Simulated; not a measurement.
# Smallest direct gap on the k points sampled of rock-salt AgBr at several levels of theory

No measured value is used here.

```json
[
 {"level (code)": "LDA+SOC", "value (eV)": "2.07", "cell (Å³/atom)": "24.07"},
 {"level (code)": "BLYP", "value (eV)": "2.55", "cell (Å³/atom)": "24.07"},
 {"level (code)": "PBE+SOC", "value (eV)": "2.37", "cell (Å³/atom)": "24.07"},
 {"level (code)": "PBEsol+SOC", "value (eV)": "2.21", "cell (Å³/atom)": "24.07"},
 {"level (code)": "revPBE", "value (eV)": "2.42", "cell (Å³/atom)": "26.31"},
 {"level (code)": "RPBE", "value (eV)": "2.72", "cell (Å³/atom)": "24.07"},
 {"level (code)": "PBE-D3(BJ)", "value (eV)": "2.63", "cell (Å³/atom)": "23.52"},
 {"level (code)": "PBE0", "value (eV)": "4.46", "cell (Å³/atom)": "24.07"},
 {"level (code)": "Hartree–Fock", "value (eV)": "11.06", "cell (Å³/atom)": "24.07"}
]
```

Computed values are for a static lattice. Spin–orbit coupling is included only where a level's name says +SOC; with heavier elements it mostly lowers gaps and can invert bands.  Values are at the measured cell; revPBE at the level's own relaxed cell; PBE-D3(BJ) at the level's own equilibrium cell. Cutoffs and k meshes differ between the levels. The program's density-functional and Hartree–Fock values are scalar-relativistic unless marked +SOC, with PAW data made under PBE.

The program is a first-principles code.
